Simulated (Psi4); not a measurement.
**OMP2/def2-SVPD (density fitting for correlation) run of CHCl2F (SMILES FC(Cl)Cl)**

Aim: the energy change on altering one bond length of CHCl2F at OMP2/def2-SVPD (density fitting for correlation), from 2 runs. 

The results are computed with Psi4 1.11.

**1. The molecule**

CHCl2F has 5 atoms, charge 0, and is taken as a singlet. As SMILES, `FC(Cl)Cl`. The coordinates come from a PBE0-D4/def2-TZVP relaxation.

Bond lengths: F1–C2 1.340 Å, C2–Cl3 1.759 Å, C2–Cl4 1.759 Å, C2–H5 1.088 Å. Angles: F1–C2–Cl3 109.4°, F1–C2–Cl4 109.4°, Cl3–C2–Cl4 111.6°, F1–C2–H5 109.7°, Cl3–C2–H5 108.4°, Cl4–C2–H5 108.4°.

**2. A single-point energy at OMP2/def2-SVPD (density fitting for correlation)**

The input, chcl2f.xyz:

```xyz
5
CHCl2F
F     -0.590600     0.132500     1.230400
C      0.006400     0.099400     0.030700
Cl     1.459900    -0.886800     0.126900
Cl    -1.120400    -0.525200    -1.167100
H      0.294600     1.106400    -0.262500
```

The input, chcl2f_ase.py:

```python
import numpy as np
from ase.calculators.psi4 import Psi4
from ase.io import read

mol = read('chcl2f.xyz')
calc = Psi4(atoms=mol, method='omp2', basis='def2-SVPD', memory='1600MB', num_threads=1, charge=0, multiplicity=1, label='chcl2f', reference='rhf')
calc.psi4.set_options({'puream': True, 'e_convergence': 1e-09, 'd_convergence': 1e-08, 'scf_type': 'pk', 'num_frozen_docc': 12})
mol.calc = calc

print(f'energy: {mol.get_potential_energy():.6f} eV')
```

Run with:

```console
$ python chcl2f_ase.py
```

chcl2f.dat:

```text
[...]
  Running in c1 symmetry.
[...]
  Nuclear repulsion =  211.954260524294256
[...]
  Multiplicity = 1
[...]
  Nalpha       = 25
  Nbeta        = 25
[...]
    Number of basis functions: 105
[...]
   @RHF iter   1: -1056.40886490896082   -9.39607e-02   3.75143e-03 ADIIS/DIIS
[...]
   @RHF iter  11: -1056.48744643593523   -1.47793e-11   7.75732e-09 DIIS
[...]
    Orbital Energies [Eh]
    ---------------------
    Doubly Occupied:
       1A   -104.837614     2A   -104.837565     3A    -26.349167
       4A    -11.467798     5A    -10.598117     6A    -10.598102
       7A     -8.073221     8A     -8.073208     9A     -8.069526
      10A     -8.069524    11A     -8.069443    12A     -8.069437
      13A     -1.654785    14A     -1.207629    15A     -1.124306
      16A     -0.918046    17A     -0.791303    18A     -0.750553
      19A     -0.733925    20A     -0.613383    21A     -0.581481
      22A     -0.509976    23A     -0.486638    24A     -0.479883
      25A     -0.464736
[...]
  @RHF Final Energy: -1056.48744643593523
   => Energetics <=
    Nuclear Repulsion Energy =            211.9542605242942557
    One-Electron Energy =               -1882.0246821984965209
    Two-Electron Energy =                 613.5829752382669540
    Total Energy =                      -1056.4874464359352260
[...]
 Multipole Moments:
 ------------------------------------------------------------------------------------
     Multipole            Electronic (a.u.)      Nuclear  (a.u.)        Total (a.u.)
 ------------------------------------------------------------------------------------
 L = 1.  Multiply by 2.5417464519 to convert [e a0] to [Debye]
 Dipole X            :         -0.3513478            0.5410048            0.1896570
 Dipole Y            :         -0.9273546            1.4021284            0.4747738
 Dipole Z            :          0.4413772           -0.6868901           -0.2455129
 Magnitude           :                                                    0.5671477
[...]
	Warning: cc_lambda option is changed to TRUE
	For this residual convergence, default PCG convergence is:     1.00e-07
[...]
	DF-MP2 Total Energy (a.u.)         : -1057.11670338609292
[...]
	DF-MP2 Total Energy (a.u.)         : -1057.12541047439026
[...]
	DF-OMP2 Total Energy (a.u.)        : -1057.12541047439709
[...]
```

On the terminal:

```text
energy: -28765.847621 eV
```

Run time: 49 s. Hardware: 1 thread of Intel Xeon Platinum 8259CL at 2.50GHz (Skylake/Cascade Lake), shared host; peak memory 0.43 GiB.

**3. The distorted shape at the same level**

The input, job.py:

```python
import psi4

psi4.set_memory('1600 MB')
psi4.set_num_threads(1)
psi4.set_output_file('psi4.out', False)

m = psi4.geometry("""
F     -1.68018573     0.28166557     3.45873360
C      0.01209425     0.18783878     0.05801459
Cl     2.75881117    -1.67580913     0.23980625
Cl    -2.11724915    -0.99248416    -2.20549936
H      0.55671332     2.09079298    -0.49605311
units au
symmetry c1
no_reorient
no_com
""")

options = {'basis': 'def2-SVPD', 'reference': 'rhf', 'puream': True, 'e_convergence': 1e-09, 'd_convergence': 1e-08, 'scf_type': 'pk', 'num_frozen_docc': 12}
psi4.set_options(options)

result = psi4.energy('omp2')
print(f'total energy {result:.8f} hartree = {result * 27.211386:.5f} eV')
```

Run with:

```console
$ python job.py
```

psi4.out:

```text
[...]
  Running in c1 symmetry.
[...]
  Nuclear repulsion =  193.149095605639644
[...]
  Multiplicity = 1
[...]
  Nalpha       = 25
  Nbeta        = 25
[...]
    Number of basis functions: 105
[...]
   @RHF iter   1: -1056.19043335001288   -5.79319e-01   5.31553e-03 ADIIS/DIIS
[...]
   @RHF iter  13: -1056.35858044911015   -1.25056e-11   8.69999e-09 DIIS
[...]
    Orbital Energies [Eh]
    ---------------------
    Doubly Occupied:
       1A   -104.883363     2A   -104.883310     3A    -26.236585
       4A    -11.518286     5A    -10.641935     6A    -10.641919
       7A     -8.117002     8A     -8.116989     9A     -8.113208
      10A     -8.113198    11A     -8.112950    12A     -8.112942
      13A     -1.429079    14A     -1.248790    15A     -1.155088
      16A     -0.912563    17A     -0.706509    18A     -0.655687
      19A     -0.608079    20A     -0.565750    21A     -0.563996
      22A     -0.521997    23A     -0.516581    24A     -0.497637
      25A     -0.490563
[...]
  @RHF Final Energy: -1056.35858044911015
   => Energetics <=
    Nuclear Repulsion Energy =            193.1490956056396442
    One-Electron Energy =               -1844.2873394446510247
    Two-Electron Energy =                 594.7796633899012022
    Total Energy =                      -1056.3585804491103772
[...]
 Multipole Moments:
 ------------------------------------------------------------------------------------
     Multipole            Electronic (a.u.)      Nuclear  (a.u.)        Total (a.u.)
 ------------------------------------------------------------------------------------
 L = 1.  Multiply by 2.5417464519 to convert [e a0] to [Debye]
 Dipole X            :          4.3997805           -3.5858384            0.8139421
 Dipole Y            :         39.7788323          -39.6081701            0.1706621
 Dipole Z            :          0.8608005           -2.4361460           -1.5753456
 Magnitude           :                                                    1.7813874
[...]
	Warning: cc_lambda option is changed to TRUE
	For this residual convergence, default PCG convergence is:     1.00e-07
[...]
	DF-MP2 Total Energy (a.u.)         : -1057.02226463788111
[...]
	DF-MP2 Total Energy (a.u.)         : -1057.04111606486936
[...]
	DF-OMP2 Total Energy (a.u.)        : -1057.04111606473521
[...]
```

The script printed:

```text
total energy -1057.04111606 hartree = -28763.55383 eV
```

It took 58 s on 1 thread of Intel Xeon Platinum 8259CL at 2.50GHz (Skylake/Cascade Lake), shared host; peak memory 0.42 GiB.

**4. Outcome**

Level: OMP2/def2-SVPD (density fitting for correlation), 12 core orbitals frozen.

| quantity | value |
| --- | --- |
| first shape: total energy | -1057.12541 Eh |
| first shape: HOMO energy (Hartree–Fock orbitals) | -12.65 eV |
| first shape: LUMO energy (Hartree–Fock orbitals) | 2.50 eV |
| first shape: HOMO–LUMO gap (Hartree–Fock orbitals) | 15.14 eV |
| first shape: correlation energy (12 core orbitals frozen) | -638.0 mEh |
| distorted shape: total energy | -1057.04112 Eh |
| distorted shape: HOMO energy (Hartree–Fock orbitals) | -13.35 eV |
| distorted shape: LUMO energy (Hartree–Fock orbitals) | 0.07 eV |
| distorted shape: HOMO–LUMO gap (Hartree–Fock orbitals) | 13.41 eV |
| distorted shape: correlation energy (12 core orbitals frozen) | -682.5 mEh |
| energy change with the F1–C2 bond stretched from 1.340 to 2.011 Å | 2.294 eV |

In words: With the F1–C2 bond stretched from 1.340 to 2.011 Å the energy rises by 2.29 eV (53 kcal/mol). The first shape isn't relaxed at this level, so the change isn't measured from a minimum.
